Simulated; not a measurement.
Results of r²SCAN-D4 (plane waves, PAW) for wurtzite AgI.

Settings: plane-wave cutoff 560 eV, 12×12×6 k mesh (along the axes of the cell as run), Fermi–Dirac smearing 0.01 eV, no spin polarisation, scalar-relativistic PAW data made under PBE.

Results at a series of volumes:

| V (Å³/atom) | E − E_lowest (meV/atom) |
|---|---|
| 33.550 | 5.79 |
| 34.249 | 1.38 |
| 34.948 | 0.00 |
| 35.647 | 1.32 |
| 36.346 | 5.01 |

Problem. What bulk modulus B0 and pressure derivative B′ does a third-order Birch–Murnaghan fit give?

Solution. V0 = 34.942 Å³/atom, B0 = 30.8 GPa, B′ = 5.1 (fit to the energies at full precision).

Shape and atoms are relaxed at each volume.

Note: the bulk modulus comes from volumes at which shape and atoms were relaxed.

Spin–orbit coupling is not included.

Computed values are for the static lattice.
